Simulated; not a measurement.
Input (RPA@PBE/cc-pVTZ):

Input:
```yaml
crystal:
  periodic: [false, false, false]
  atoms:
    - {symbol: C, position_ang: [-0.30533261, -1.70728978, 0.02202826]}
    - {symbol: C, position_ang: [0.49586612, -0.60667486, -0.00020802]}
    - {symbol: C, position_ang: [-0.03560035, 0.72219420, -0.00712747]}
    - {symbol: H, position_ang: [0.36628103, -2.59455723, 0.02243663]}
    - {symbol: H, position_ang: [1.59772456, -0.59297275, -0.01500254]}
    - {symbol: N, position_ang: [-0.41337207, 1.81973609, -0.01365582]}
basis:
  gaussian:
    orbitals: cc-pVTZ
hamiltonian:
  xc: pbe
total_charge: -1
magnetization: {spin_polarized: false}
correlation: {method: rpa, electrons: outside_noble_gas}
```

End of the output:

```
WARN dft: RAYON_NUM_THREADS=4 ignored (pool sized by the plan → 4); use --threads N
Functional definition: PBE
integrals: 0.14 GiB planned
864 factors; integrals over basis functions are off by at most 1.4e-3 eV
mean field: 0.63 GiB planned
mean field evaluation 1: about -4622.0023 eV, gradient 4.6e1 eV
mean field evaluation 2: about -4621.9966 eV, gradient 4.6e1 eV
mean field evaluation 4: about -4623.9533 eV, gradient 3.3e1 eV
mean field evaluation 8: about -4627.1916 eV, gradient 5.1e-1 eV
mean field evaluation 16: about -4627.1917 eV, gradient 2.7e-4 eV
mean field evaluation 32: about -4627.1854 eV, gradient 1.5e0 eV
mean field -4627.19169689 eV, -170.0461584376 hartree, gradient 1.3e-6 eV, S^2 0.000000; 2 other end points of the search recorded, 0 dependent functions left out
4 core orbitals not correlated
reference -4602.88161691 eV, -169.1527794763 hartree; 10, 10 occupied and 134, 134 virtual orbitals, 864 factors
Total energy: -4631.20537263 eV, -170.1936583005 hartree
```
